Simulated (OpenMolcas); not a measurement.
# A workflow on C6H10 (1,5-hexadiene)

We compute the energy (HF/ANO-RCC-VDZP), then a single-point energy (CASSCF(2,2)/ANO-RCC-VDZP), then a single-point energy (CASPT2(2,2)/ANO-RCC-VDZP) of C6H10 (1,5-hexadiene). 

The results are computed with OpenMolcas 26.06.

## (1) The system as given

C6H10 has 16 atoms, charge 0, and is taken as a singlet. SMILES: `C=CCCC=C`. The shape is that of a GFN2-xTB optimisation. This is one conformer, not always the lowest.

Bond lengths: C1–C2 1.319 Å, C2–C3 1.495 Å, C3–C4 1.538 Å, C4–C5 1.495 Å, C5–C6 1.320 Å, C1–H7 1.078 Å, C1–H8 1.077 Å, C2–H9 1.083 Å, C3–H10 1.094 Å, C3–H11 1.092 Å, C4–H12 1.092 Å, C4–H13 1.094 Å, C5–H14 1.083 Å, C6–H15 1.078 Å, C6–H16 1.077 Å. Some angles: C1–C2–C3 124.7°, C2–C3–C4 111.8°, C3–C4–C5 111.3°, C4–C5–C6 124.5°, C1–C2–H9 120.2°, C3–C2–H9 115.1°, C2–C1–H7 121.6°, C2–C1–H8 122.2°, C2–C3–H10 108.9°, C2–C3–H11 110.0°.

## (2) The energy at HF/ANO-RCC-VDZP (DKH2, RICD fitting) (run 1)

Input file step1.inp:

```
&GATEWAY
 COORD
 16
 bohr
 C      0.61434996    -0.73156967     4.59464230
 C      1.73467410     0.40158570     2.67698603
 C      2.14417775    -0.76533908     0.13734529
 C      0.86383161     0.76756896    -1.97289297
 C     -1.94698483     0.75927306    -1.68603255
 C     -3.53915468    -0.07674178    -3.41360127
 H     -0.09320129    -2.63656479     4.44465474
 H      0.35942591     0.18141371     6.39581586
 H      2.42279897     2.31994117     2.87361203
 H      4.17483965    -0.83554241    -0.24732736
 H      1.41561274    -2.69520299     0.12111255
 H      1.38335511    -0.02018228    -3.80759027
 H      1.54961322     2.71682145    -1.88917810
 H     -2.63698053     1.48337832     0.09858701
 H     -2.89284944    -0.81509557    -5.19935466
 H     -5.55352714    -0.05370602    -3.12677864
 BASIS = ANO-RCC-VDZP
 GROUP = NoSym
 RICD

&SEWARD

&SCF
 PRORBITALS = 1 1
```

The run is started by

```sh
export MOLCAS_MEM=1860
pymolcas step1.inp > step1.log
```

Log:

```text
--- Start Module: gateway ---
[...]
--- Stop Module: gateway /rc=_RC_ALL_IS_WELL_ ---
--- Start Module: seward ---
[...]
      Basis functions          134
--- Stop Module: seward /rc=_RC_ALL_IS_WELL_ ---
[...]
--- Start Module: scf ---
[...]
       Convergence after  11 Iterations
[...]
::    Total SCF energy                               -233.1505807800
[...]
      Total spin, S                                     0.0000000000
[...]
      Total electronic charge=   46.000000
      Total            charge=   -0.000000
[...]
      Dipole Moment (debye):
      Origin of the operator (angstrom)=   -0.0091    0.0251    0.0238
                   X=  4.0210E-01               Y=  9.0719E-02               Z= -7.8261E-02           Total=  4.1957E-01
      Quadrupole Moment (debye*angstrom):
[...]
--- Stop Module: scf /rc=_RC_ALL_IS_WELL_ ---
[...]
```

Run time: 12 s. Hardware: 1 thread of Arm Neoverse V1, shared host; peak memory 0.089 GiB.

## (3) The energy at CASSCF(2,2)/ANO-RCC-VDZP (DKH2, RICD fitting) (run 2)

Input file step2.inp:

```
>>> EXPORT MOLCAS_PRINT=2
&GATEWAY
Coord
16
bohr
C      0.61434996    -0.73156967     4.59464230
C      1.73467410     0.40158570     2.67698603
C      2.14417775    -0.76533908     0.13734529
C      0.86383161     0.76756896    -1.97289297
C     -1.94698483     0.75927306    -1.68603255
C     -3.53915468    -0.07674178    -3.41360127
H     -0.09320129    -2.63656479     4.44465474
H      0.35942591     0.18141371     6.39581586
H      2.42279897     2.31994117     2.87361203
H      4.17483965    -0.83554241    -0.24732736
H      1.41561274    -2.69520299     0.12111255
H      1.38335511    -0.02018228    -3.80759027
H      1.54961322     2.71682145    -1.88917810
H     -2.63698053     1.48337832     0.09858701
H     -2.89284944    -0.81509557    -5.19935466
H     -5.55352714    -0.05370602    -3.12677864
Basis=ANO-RCC-VDZP
Group=NoSym
RICD
&SEWARD
&RASSCF
FileOrb=$CurrDir/step1.ScfOrb
Spin=1
Nactel=2 0 0
Inactive=22
Ras2=2
OrbListing=Nothing
```

The run is started by

```sh
export MOLCAS_MEM=1860
pymolcas step2.inp > step2.log
```

Log:

```text
--- Start Module: gateway ---
[...]
--- Stop Module: gateway /rc=_RC_ALL_IS_WELL_ ---
--- Start Module: seward ---
[...]
      Basis functions          134
--- Stop Module: seward /rc=_RC_ALL_IS_WELL_ ---
[...]
--- Start Module: rasscf ---
[...]
      Number of active orbitals                  2
[...]
      Spin quantum number                      0.0
[...]
      Active orbitals                            2
[...]
      Number of CSFs                             3
[...]
      Number of root(s) required                 1
[...]
      Convergence after 20 iterations
[...]
      printout of CI-coefficients larger than  0.05 for root  1
      energy=    -233.176956
      conf/sym  11     Coeff  Weight
             1  20   0.97984 0.96009
             3  02  -0.19978 0.03991
      Natural orbitals and occupation numbers for root  1
      sym 1:   1.920172   0.079828
      ************************************************************************************************************************
      *                                                    Final results                                                     *
[...]
::    RASSCF root number  1 Total energy:   -233.17695649
[...]
      Total electronic charge=   46.000000
      Total            charge=   -0.000000
[...]
      Dipole Moment (debye):
      Origin of the operator (angstrom)=   -0.0091    0.0251    0.0238
                   X=  3.1692E-01               Y=  7.4008E-02               Z= -1.4331E-01           Total=  3.5560E-01
      Quadrupole Moment (debye*angstrom):
[...]
--- Stop Module: rasscf /rc=_RC_ALL_IS_WELL_ ---
[...]
```

Run time: 21 s. Hardware: 1 thread of Arm Neoverse V1, shared host; peak memory 0.089 GiB.

## (4) A single-point energy at CASPT2(2,2)/ANO-RCC-VDZP (DKH2, RICD fitting, ipea shift 0.25 Eh, pt2 variant SS) (run 3)

Input file step3.input:

```
&GATEWAY
 COORD
 16
 bohr
 C      0.61434996    -0.73156967     4.59464230
 C      1.73467410     0.40158570     2.67698603
 C      2.14417775    -0.76533908     0.13734529
 C      0.86383161     0.76756896    -1.97289297
 C     -1.94698483     0.75927306    -1.68603255
 C     -3.53915468    -0.07674178    -3.41360127
 H     -0.09320129    -2.63656479     4.44465474
 H      0.35942591     0.18141371     6.39581586
 H      2.42279897     2.31994117     2.87361203
 H      4.17483965    -0.83554241    -0.24732736
 H      1.41561274    -2.69520299     0.12111255
 H      1.38335511    -0.02018228    -3.80759027
 H      1.54961322     2.71682145    -1.88917810
 H     -2.63698053     1.48337832     0.09858701
 H     -2.89284944    -0.81509557    -5.19935466
 H     -5.55352714    -0.05370602    -3.12677864
 BASIS
 ANO-RCC-VDZP
 GROUP
 NoSym
 RICD

&SEWARD

&RASSCF
 FILEORB
 $CurrDir/step2.RasOrb
 SPIN
 1
 NACTEL
 2 0 0
 INACTIVE
 22
 RAS2
 2
 ORBLISTING
 Nothing

&CASPT2
 IMAGINARY
 0.2
```

The run is started by

```sh
export MOLCAS_MEM=1860
pymolcas step3.input > step3.log
```

Log:

```text
--- Start Module: gateway ---
[...]
--- Stop Module: gateway /rc=_RC_ALL_IS_WELL_ ---
[...]
      Basis functions          134
[...]
--- Start Module: rasscf ---
[...]
      Number of active orbitals                  2
[...]
      Spin quantum number                      0.0
[...]
      Active orbitals                            2
[...]
      Number of CSFs                             3
[...]
      Number of root(s) required                 1
[...]
      Convergence after  4 iterations
[...]
      printout of CI-coefficients larger than  0.05 for root  1
      energy=    -233.176956
      conf/sym  11     Coeff  Weight
             1  20   0.97984 0.96009
             3  02  -0.19979 0.03991
      Natural orbitals and occupation numbers for root  1
      sym 1:   1.920171   0.079829
      ************************************************************************************************************************
      *                                                    Final results                                                     *
[...]
::    RASSCF root number  1 Total energy:   -233.17695649
[...]
      Total electronic charge=   46.000000
      Total            charge=   -0.000000
[...]
      Dipole Moment (debye):
      Origin of the operator (angstrom)=   -0.0091    0.0251    0.0238
                   X=  3.1691E-01               Y=  7.4005E-02               Z= -1.4329E-01           Total=  3.5559E-01
      Quadrupole Moment (debye*angstrom):
[...]
--- Stop Module: rasscf /rc=_RC_ALL_IS_WELL_ ---
[...]
--- Start Module: caspt2 ---
[...]
      E2 (Variational):          -0.8191083962
      Total energy:            -233.9960648834
[...]
      Reference weight:           0.77929
[...]
::    CASPT2 Root  1     Total energy:   -233.99606488
[...]
--- Stop Module: caspt2 /rc=_RC_ALL_IS_WELL_ ---
[...]
```

It took 16 s on 1 thread of Arm Neoverse V1, shared host; peak memory 0.15 GiB.

## (5) Results

| quantity | value |
| --- | --- |
| run 1, HF/ANO-RCC-VDZP: total energy | -233.15058 Eh |
| run 1, HF/ANO-RCC-VDZP: dipole moment | 0.42 D |
| run 1, HF/ANO-RCC-VDZP: HOMO energy | -9.61 eV |
| run 1, HF/ANO-RCC-VDZP: LUMO energy | 2.52 eV |
| run 1, HF/ANO-RCC-VDZP: HOMO–LUMO gap | 12.13 eV |
| run 2, CASSCF(2,2)/ANO-RCC-VDZP: total energy | -233.17696 Eh |
| run 2, CASSCF(2,2)/ANO-RCC-VDZP: dipole moment (CASSCF density) | 0.36 D |
| run 3, CASPT2(2,2)/ANO-RCC-VDZP: total energy | -233.99606 Eh |
| run 3, CASPT2(2,2)/ANO-RCC-VDZP: dipole moment (CASSCF density) | 0.36 D |

Mulliken charges (run 2, CASSCF(2,2)/ANO-RCC-VDZP) run from -0.10 on H15 to +0.14 on C3. Mulliken charges (run 3, CASPT2(2,2)/ANO-RCC-VDZP) of the CASSCF density run from -0.10 on H15 to +0.14 on C3.
